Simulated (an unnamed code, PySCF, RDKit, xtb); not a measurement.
**Solving CHP, step by step**

Given the formula CHP and nothing else, which arrangement of the atoms is the most stable in the gas at 200 K, and what are its properties?

The funnel: GFN2-xTB relaxations, single points with a density functional, relaxations at B3LYP-D4/def2-TZVP, harmonic vibrations, and a last energy at a higher level. All values are calculated.

3 further runs of the same task are left out: 3 set aside as unsound or not needed.

### 1 Possible bonding patterns

All bonding patterns within simple valence rules are listed by program: one Lewis structure each, at most two rings and one unusual centre or charged pair. O–O, O–halogen and N–halogen bonds and N–N–N chains are not drawn. That gives 2 candidates.

| label | SMILES | spin |
| --- | --- | --- |
| c291 | C#P | singlet |
| c543 | [C-]#[PH+] | singlet |

Candidates are built by distance geometry, with a force field where one applies, in up to four conformers (letters a to d). 2 starts with atoms placed at random are added, to find patterns that the rules miss.

### 2 Cheap relaxation of all starts

All 4 starts are relaxed the same way. One of them, c734 (atoms placed at random), in full:

Input file start.xyz:

```xyz
3
c734
C     -0.768040     0.342090     0.985670
P      0.308850    -0.875520    -0.397840
H     -0.373390     0.586900    -0.402270
```

Run with:

```console
$ xtb start.xyz --gfn 2 --opt
```

The program printed, cut to the lines that bear on the results:

```text
* xtb version 6.7.1
[...]
          :  # basis functions                  15          :
[...]
          :  # electrons                        10          :
[...]
          :  Hamiltonian                  GFN2-xTB          :
[...]
          :  net charge                          0          :
          :  unpaired electrons                  0          :
[...]
   *** convergence criteria satisfied after 15 iterations ***
[...]
   *** GEOMETRY OPTIMIZATION CONVERGED AFTER 18 ITERATIONS ***
[...]
   *** convergence criteria satisfied after 3 iterations ***
[...]
         ::                     SUMMARY                     ::
         :::::::::::::::::::::::::::::::::::::::::::::::::::::
         :: total energy              -5.079440865974 Eh    ::
         :: gradient norm              0.000199468831 Eh/a0 ::
         :: HOMO-LUMO gap              3.950530051314 eV    ::
         ::.................................................::
         :: SCC energy                -5.173921494378 Eh    ::
         :: -> isotropic ES            0.000082014093 Eh    ::
         :: -> anisotropic ES         -0.000740738898 Eh    ::
         :: -> anisotropic XC          0.005774405069 Eh    ::
         :: -> dispersion             -0.000947602604 Eh    ::
         :: repulsion energy           0.094480628404 Eh    ::
         :: add. restraining           0.000000000000 Eh    ::
         :: total charge              -0.000000000000 e     ::
         :::::::::::::::::::::::::::::::::::::::::::::::::::::
[...]
         5        2.0000           -0.3975669             -10.8183 (HOMO)
         6                         -0.2523876              -6.8678 (LUMO)
[...]
     #   Z          covCN         q      C6AA      α(0)
     1   6          1.856    -0.098    33.844     9.397
     2  15          0.929     0.040   185.014    25.280
     3   1          0.928     0.057     2.228     2.334
[...]
     #   Z sym  total        # sym  WBO       # sym  WBO       # sym  WBO
 ---------------------------------------------------------------------------
     1   6      3.960 --     2      2.984     3      0.976
     2  15      3.005 --     1      2.984
     3   1      0.997 --     1      0.976
 ---------------------------------------------------------------------------
[...]
molecular dipole:
                 x           y           z       tot (Debye)
 q only:        0.001      -0.003       0.000
   full:       -0.173       0.339       0.038       0.972
molecular quadrupole (traceless):
[...]
          | TOTAL ENERGY               -5.079440865974 Eh   |
          | GRADIENT NORM               0.000199468831 Eh/α |
          | HOMO-LUMO GAP               3.950530051314 eV   |
           -------------------------------------------------
[...]
```

### 3 The minima found

4 of the 4 relaxations converged; 3 ended on a minimum already found. 1 distinct structure remains:

| label | start | SMILES after | spin | energy (kcal/mol) |
| --- | --- | --- | --- | --- |
| c910 | random and drawn | C#P | singlet | 0.0 |

### 4 Single points on the low minima

A choice of the minima (the low ones first, few conformers of a pattern, up to a cap) and the lowest that fell apart get a single point at r2SCAN-D4/def2-SVP on the tight-binding geometry, and one at HF/STO-3G for comparison. The lowest singlets are also tried as triplets at the same geometry (label ending in t). The first, c910:

Input file input.yaml:

```yaml
crystal:
  periodic: [false, false, false]
  atoms:
    - {symbol: C, position_ang: [0.470779, 0.571012, 0.517243]}
    - {symbol: P, position_ang: [1.268069, 0.793609, -0.789385]}
    - {symbol: H, position_ang: [-0.073658, 0.418999, 1.409221]}
basis:
  gaussian:
    orbitals: def2-SVP
hamiltonian:
  xc: {name: r2SCAN}
  dispersion: d4
scf:
  lower_state_search: off
```

Run with:

```console
$ dft run input.yaml --threads 1 --pin off --max-ram 2610MiB --events-out events.jsonl --progress --plain --runs-dir runs
```

The program printed, cut to the lines that bear on the results:

```text
Warning: RAYON_NUM_THREADS=1 ignored (pool sized by the plan → 1); use --threads N
Functional definition: r2SCAN
  name "r2SCAN"
[...]
423 factors; their error is unknown
[...]
mean field -10335.02478665 eV, -379.8051555780 hartree, gradient 8.3e-6 eV, S^2 0.000000; 0 other end points of the search recorded, 0 dependent functions left out
reference -10335.02479244 eV, -379.8051557909 hartree; 11, 11 occupied and 26, 26 virtual orbitals, 423 factors
Total energy: -10335.03220137 eV, -379.8054280639 hartree
Checks for a lower state left out: stability, starts, cluster_reference, orbital_swaps, neighbouring_geometries, increment
```

It took 0.75 s on 1 thread of Arm Neoverse V1, shared host.

Relative energies in kcal/mol, each column from its lowest structure that stays in one piece:

| label | SMILES | spin | GFN2-xTB | HF/STO-3G | r2SCAN-D4/def2-SVP |
| --- | --- | --- | --- | --- | --- |
| c910 | C#P | singlet | 0.0 | 0.0 | 0.0 |
| c910t | C#P | triplet | – | – | 81.4 |

### 5 Third filter: density-functional geometries

2 candidates are relaxed at B3LYP-D4/def2-TZVP (chosen among the lowest in one piece, with other spins of them). The first, c910:

Input file input.yaml:

```yaml
basis:
  gaussian:
    orbitals: def2-TZVP
crystal:
  periodic: [false, false, false]
  atoms:
    - symbol: C
      position_ang: [0.470779, 0.571012, 0.517243]
    - symbol: P
      position_ang: [1.268069, 0.793609, -0.789385]
    - symbol: H
      position_ang: [-0.073658, 0.418999, 1.409221]
total_charge: 0
hamiltonian:
  xc: {name: B3LYP}
  dispersion: d4
scf:
  lower_state_search: "off"
relax:
  f_tol: 0.003
```

Run with:

```console
$ dft run input.yaml --threads 1 --pin off --max-ram 2610MiB --events-out events.jsonl --progress --plain --runs-dir runs
```

The program printed, cut to the lines that bear on the results:

```text
Warning: RAYON_NUM_THREADS=1 ignored (pool sized by the plan → 1); use --threads N
[...]
Functional definition: B3LYP
  name "B3LYP"
[...]
506 factors; their error is unknown
[...]
mean field -10341.41891255 eV, -380.0401353708 hartree, gradient 2.9e-6 eV, S^2 0.000000; 0 other end points of the search recorded, 0 dependent functions left out
[...]
reference -10341.41909290 eV, -380.0401419986 hartree; 11, 11 occupied and 63, 63 virtual orbitals, 506 factors
relax step   1: F+E_penalty+E_count = -10341.47753617 eV  Δ(F+E_penalty+E_count) = +0.000e0 eV  max|allowed force component| = 1.226e0 eV/Å  Δτ_max = 0.0000 Å  (16 SCF iters, accepted)
[...]
relax step   2: F+E_penalty+E_count = -10341.48678967 eV  Δ(F+E_penalty+E_count) = -9.254e-3 eV  max|allowed force component| = 4.032e-1 eV/Å  Δτ_max = 0.0067 Å  (22 SCF iters, accepted)
[...]
relax step   3: F+E_penalty+E_count = -10341.48797786 eV  Δ(F+E_penalty+E_count) = -1.188e-3 eV  max|allowed force component| = 2.301e-3 eV/Å  Δτ_max = 0.0030 Å  (22 SCF iters, accepted)
Total energy: -10341.48815852 eV, -380.0426801131 hartree
Atom 0 at     0.475753     0.572399     0.509057 Å, force    -0.001630    -0.000473     0.002214 eV/Å
Atom 1 at     1.265907     0.793006    -0.785828 Å, force     0.001519     0.000431    -0.002301 eV/Å
Atom 2 at    -0.076470     0.418215     1.413850 Å, force     0.000111     0.000042     0.000087 eV/Å
Dipole moment:    -0.037183    -0.010383     0.060890 e Å
Checks for a lower state left out: stability, starts, cluster_reference, orbital_swaps, neighbouring_geometries, increment
```

Run time: 2.4 s. Hardware: 1 thread of Arm Neoverse V1, shared host.

Energy change by step (eV): 0.0000, -0.0093, -0.0104.

After the run. Bond lengths: C1–P2 1.533 Å, C1–H3 1.071 Å. Angles: P2–C1–H3 180.0°.

### 6 The relaxed candidates

| label | spin | r2SCAN-D4/def2-SVP (kcal/mol) | B3LYP-D4/def2-TZVP, relaxed (kcal/mol) | time |
| --- | --- | --- | --- | --- |
| c910 | singlet | 0.0 | 0.0 | 2.4 s |
| c910t | triplet | 81.4 | 67.8 | 3.4 min |

c910: Bond lengths: C1–P2 1.533 Å, C1–H3 1.071 Å. Angles: P2–C1–H3 180.0°.

c910t: Bond lengths: C1–P2 1.677 Å, C1–H3 1.090 Å. Angles: P2–C1–H3 130.7°.

### 7 Are they minima? Harmonic frequencies

The lowest few in one piece go on as finalists. Harmonic vibrations at B3LYP-D4/def2-TZVP test each finalist and give the zero-point energy and the thermal terms. The first, c910:

Input file input.yaml:

```yaml
crystal:
  periodic: [false, false, false]
  atoms:
    - {symbol: C, position_ang: [0.000000, 0.000000, -0.153910]}
    - {symbol: P, position_ang: [0.000000, 0.000000, 1.378975]}
    - {symbol: H, position_ang: [0.000000, 0.000000, -1.225065]}
basis:
  gaussian: {orbitals: def2-TZVP}
hamiltonian: {xc: {name: B3LYP}, dispersion: d4}
scf: {lower_state_search: "off"}
phonons: {}
```

Run with:

```console
$ dft run input.yaml --threads 1 --pin off --max-ram 2610MiB --events-out events.jsonl --progress --plain --runs-dir runs
```

The program printed, cut to the lines that bear on the results:

```text
Warning: RAYON_NUM_THREADS=1 ignored (pool sized by the plan → 1); use --threads N
[... 2 set-up lines as earlier in the session ...]
[...]
506 factors; their error is unknown
[...]
mean field -10341.42934459 eV, -380.0405187411 hartree, gradient 9.4e-7 eV, S^2 0.000000; 0 other end points of the search recorded, 0 dependent functions left out
[...]
reference -10341.42952525 eV, -380.0405253803 hartree; 11, 11 occupied and 63, 63 virtual orbitals, 506 factors
[...]
506 factors; their error is unknown
mean field -10341.42933066 eV, -380.0405182291 hartree, gradient 9.7e-7 eV, S^2 0.000000; 0 other end points of the search recorded, 0 dependent functions left out
[...]
reference -10341.42951132 eV, -380.0405248683 hartree; 11, 11 occupied and 63, 63 virtual orbitals, 506 factors
[...]
506 factors; their error is unknown
[...]
reference -10341.42940085 eV, -380.0405208084 hartree; 11, 11 occupied and 63, 63 virtual orbitals, 506 factors
[...]
506 factors; their error is unknown
[...]
mean field -10341.42923231 eV, -380.0405146149 hartree, gradient 9.8e-7 eV, S^2 0.000000; 0 other end points of the search recorded, 0 dependent functions left out
[...]
reference -10341.42941304 eV, -380.0405212565 hartree; 11, 11 occupied and 63, 63 virtual orbitals, 506 factors
Total energy: -10341.48815852 eV, -380.0426801133 hartree
Atom 0 at     0.000000     0.000000    -0.153910 Å, force     0.000000     0.000000    -0.002778 eV/Å
Atom 1 at     0.000000     0.000000     1.378975 Å, force    -0.000000    -0.000000     0.002798 eV/Å
Atom 2 at     0.000000     0.000000    -1.225065 Å, force     0.000000    -0.000000    -0.000020 eV/Å
Dipole moment:     0.000000     0.000000    -0.072098 e Å
Vibrations: 724.23 724.23 1345.48 3353.56 cm⁻¹, zero-point energy 0.381097 eV
Checks for a lower state left out: stability, starts, cluster_reference, orbital_swaps, neighbouring_geometries, increment
```

Run time: 13 s. Hardware: 1 thread of Arm Neoverse V1, shared host.

### 8 Zero-point energy and free-energy terms

At 200 K and 1 atm, ideal gas, rigid rotor and harmonic oscillator:

| label | SMILES | spin | point group | lowest mode (cm⁻¹) | zero-point (kcal/mol) | G − E (kcal/mol) |
| --- | --- | --- | --- | --- | --- | --- |
| c910 | C#P | singlet | C∞v | 724 | 8.8 | 0.6 |
| c910t | C#P | triplet | Cs | 720 | 6.9 | -2.3 |

### 9 Energies at the top level

Each finalist gets a single point at CCSD(T)/def2-TZVPP.

c910, CCSD(T)/def2-TZVPP:

Input file input.yaml:

```yaml
crystal:
  periodic: [false, false, false]
  atoms:
    - symbol: C
      position_ang: [0.000000, 0.000000, -0.153910]
    - symbol: P
      position_ang: [0.000000, 0.000000, 1.378975]
    - symbol: H
      position_ang: [0.000000, 0.000000, -1.225065]
basis:
  gaussian: {orbitals: def2-TZVPP}
total_charge: 0
correlation: {method: ccsd_t, frozen_orbitals: {H: 0, P: 5, C: 1}}
```

Run with:

```console
$ dft run input.yaml --threads 1 --pin off --max-ram 2610MiB --events-out events.jsonl --progress --plain --runs-dir runs
```

The program printed, cut to the lines that bear on the results:

```text
Warning: RAYON_NUM_THREADS=1 ignored (pool sized by the plan → 1); use --threads N
Functional definition: HF
  name "HF"
[...]
517 factors; integrals over basis functions are off by at most 1.3e-3 eV
[...]
mean field -10317.17112011 eV, -379.1490454341 hartree, gradient 1.7e-6 eV, S^2 0.000000; 0 other end points of the search recorded, 0 dependent functions left out; unrestricted orbitals would lower it
6 core orbitals not correlated: weight in the atoms' cores, before any rotation towards them, 1.000 or more for the frozen orbitals, at most 0.000 for the correlated occupied ones
reference -10317.17112011 eV, -379.1490454341 hartree; 5, 5 occupied and 76, 76 virtual orbitals, 517 factors
second order -8.14959772 eV of doubles, -0.00000000 eV of singles
cycle   1  -8.09898678 eV  change    5.1e-2 eV  update   9.2e-2
[...]
cycle   9  -8.49846663 eV  change    9.1e-6 eV  update   7.2e-6
perturbative correction -0.54119907 eV, -0.0198886990 hartree
Total energy: -10326.21078581 eV, -379.4812470214 hartree
```

Run time: 1.3 s. Hardware: 1 thread of Arm Neoverse V1, shared host.

### 10 c910t at CCSD(T)/def2-TZVPP

Input file input.yaml:

```yaml
crystal:
  periodic: [false, false, false]
  atoms:
    - symbol: C
      position_ang: [0.509579, 0.899691, 0.669078]
    - symbol: P
      position_ang: [1.235776, 0.657452, -0.822634]
    - symbol: H
      position_ang: [-0.080165, 0.226476, 1.290635]
basis:
  gaussian:
    orbitals: def2-TZVPP
magnetization:
  spin_polarized: true
  initial_magnetization: 2
correlation:
  method: ccsd_t
  frozen_orbitals: {H: 0, P: 5, C: 1}
scf:
  omitted_lower_state_checks: [cluster_reference]
```

Run with:

```console
$ dft run input.yaml --threads 1 --pin off --max-ram 2610MiB --events-out events.jsonl --progress --plain --runs-dir runs
```

The program printed, cut to the lines that bear on the results:

```text
Warning: RAYON_NUM_THREADS=1 ignored (pool sized by the plan → 1); use --threads N
[... 2 set-up lines as earlier in the session ...]
[...]
519 factors; integrals over basis functions are off by at most 1.1e-3 eV
[...]
mean field -10315.46730842 eV, -379.0864315097 hartree, gradient 2.6e-6 eV, S^2 2.457232; 10 other end points of the search recorded, 0 dependent functions left out
6 core orbitals not correlated: weight in the atoms' cores, before any rotation towards them, 1.000 or more for the frozen orbitals, at most 0.000 for the correlated occupied ones
reference -10315.46730842 eV, -379.0864315097 hartree; 6, 4 occupied and 75, 77 virtual orbitals, 519 factors
second order -5.91930093 eV of doubles, -0.00000000 eV of singles
cycle   1  -6.53257984 eV  change   -6.1e-1 eV  update   9.5e-2
[...]
cycle  15  -7.22081179 eV  change   -3.5e-6 eV  update   7.9e-6
perturbative correction -0.41792101 eV, -0.0153583139 hartree
Total energy: -10323.10604122 eV, -379.3671497624 hartree
Checks for a lower state left out: cluster_reference
```

Wall time 7.2 s (1 thread of Arm Neoverse V1, shared host).

The reference is strongly spin-contaminated for c910t (⟨S²⟩ 2.46), so the correlated energies there are unreliable.

For c910 the log finds that unrestricted Hartree-Fock orbitals lie lower, a sign to watch the closed-shell reference there.

### 11 The ranking

Energies in kcal/mol from c910; G adds the thermal terms to the CCSD(T)/def2-TZVPP energy. The columns left of the relaxed level are at the tight-binding geometries.

| label | SMILES | spin | r2SCAN-D4/def2-SVP | B3LYP-D4/def2-TZVP | HF/def2-TZVPP | MP2/def2-TZVPP | CCSD(T)/def2-TZVPP | G | share at equilibrium | T1 |
| --- | --- | --- | --- | --- | --- | --- | --- | --- | --- | --- |
| c910 | C#P | singlet | 0.0 | 0.0 | 0.0 | 0.0 | 0.0 | 0.0 | 100.0 % | 0.016 |
| c910t | C#P | triplet | 81.4 | 67.8 | 39.3 | 90.7 | 71.6 | 68.7 | < 0.1 % | 0.075 |

Lowest found: c910, `C#P`, a singlet of point group C∞v. Bond lengths: C1–P2 1.533 Å, C1–H3 1.071 Å. Angles: P2–C1–H3 180.0°.

```xyz
3

C     0.0000    0.0000   -0.1539
P     0.0000    0.0000    1.3790
H     0.0000    0.0000   -1.2251
```

### 12 Density, orbitals and dipole (PBE0/def2-TZVPD)

Input file input.yaml:

```yaml
crystal:
  periodic: [false, false, false]
  atoms:
    - {symbol: C, position_ang: [0.000000, 0.000000, -0.153910]}
    - {symbol: P, position_ang: [0.000000, 0.000000, 1.378975]}
    - {symbol: H, position_ang: [0.000000, 0.000000, -1.225065]}
basis:
  gaussian: {orbitals: def2-TZVPD}
hamiltonian: {xc: {name: PBE0}}
output: {forces: true, orbitals: {seedname: orbitals}}
```

Run with:

```console
$ dft run input.yaml --threads 1 --pin off --max-ram 2610MiB --events-out events.jsonl --progress --plain --runs-dir runs
```

The program printed, cut to the lines that bear on the results:

```text
Warning: RAYON_NUM_THREADS=1 ignored (pool sized by the plan → 1); use --threads N
Functional definition: PBE0
  name "PBE0"
[...]
517 factors; their error is unknown
[...]
mean field -10335.88455702 eV, -379.8367515564 hartree, gradient 1.1e-5 eV, S^2 0.000000; 0 other end points of the search recorded, 0 dependent functions left out
[...]
reference -10335.88457870 eV, -379.8367523529 hartree; 11, 11 occupied and 78, 78 virtual orbitals, 517 factors
Total energy: -10335.88457870 eV, -379.8367523529 hartree
Atom 0 at     0.000000     0.000000    -0.153910 Å, force    -0.000000     0.000000     0.249316 eV/Å
Atom 1 at     0.000000     0.000000     1.378975 Å, force     0.000000    -0.000000    -0.155163 eV/Å
Atom 2 at     0.000000     0.000000    -1.225065 Å, force     0.000000     0.000000    -0.094153 eV/Å
Dipole moment:    -0.000000    -0.000000    -0.078268 e Å
```

Wall time 1.2 s (1 thread of Arm Neoverse V1, shared host).

### 13 Frequencies after a tight-binding relaxation (GFN2-xTB)

Input file start.xyz:

```xyz
3
c910
C      0.000000     0.000000    -0.153910
P      0.000000     0.000000     1.378975
H      0.000000     0.000000    -1.225065
```

Run with:

```console
$ xtb start.xyz --gfn 2 --ohess tight
```

The program printed, cut to the lines that bear on the results:

```text
* xtb version 6.7.1
[...]
          :  # basis functions                  15          :
[...]
          :  # electrons                        10          :
[...]
          :  Hamiltonian                  GFN2-xTB          :
[...]
          :  net charge                          0          :
          :  unpaired electrons                  0          :
[...]
   *** convergence criteria satisfied after 11 iterations ***
[...]
   *** GEOMETRY OPTIMIZATION CONVERGED AFTER 4 ITERATIONS ***
[...]
   *** convergence criteria satisfied after 3 iterations ***
[...]
         ::                     SUMMARY                     ::
         :::::::::::::::::::::::::::::::::::::::::::::::::::::
         :: total energy              -5.079441073041 Eh    ::
         :: gradient norm              0.000018075577 Eh/a0 ::
         :: HOMO-LUMO gap              3.950628608681 eV    ::
         ::.................................................::
         :: SCC energy                -5.173954874750 Eh    ::
         :: -> isotropic ES            0.000082285502 Eh    ::
         :: -> anisotropic ES         -0.000740868520 Eh    ::
         :: -> anisotropic XC          0.005772647341 Eh    ::
         :: -> dispersion             -0.000947601037 Eh    ::
         :: repulsion energy           0.094513801709 Eh    ::
         :: add. restraining           0.000000000000 Eh    ::
         :: total charge              -0.000000000000 e     ::
         :::::::::::::::::::::::::::::::::::::::::::::::::::::
[...]
         5        2.0000           -0.3975692             -10.8184 (HOMO)
         6                         -0.2523862              -6.8678 (LUMO)
[...]
     #   Z          covCN         q      C6AA      α(0)
     1   6          1.856    -0.098    33.844     9.397
     2  15          0.929     0.040   185.014    25.280
     3   1          0.928     0.057     2.228     2.334
[...]
molecular dipole:
                 x           y           z       tot (Debye)
 q only:        0.000       0.000       0.003
   full:       -0.000      -0.000      -0.382       0.972
molecular quadrupole (traceless):
[...]
          | TOTAL ENERGY               -5.079441073042 Eh   |
          | TOTAL ENTHALPY             -5.062236572514 Eh   |
          | TOTAL FREE ENERGY          -5.086787770439 Eh   |
          | GRADIENT NORM               0.000018048504 Eh/α |
[...]
```

[end of part 1 of 2]
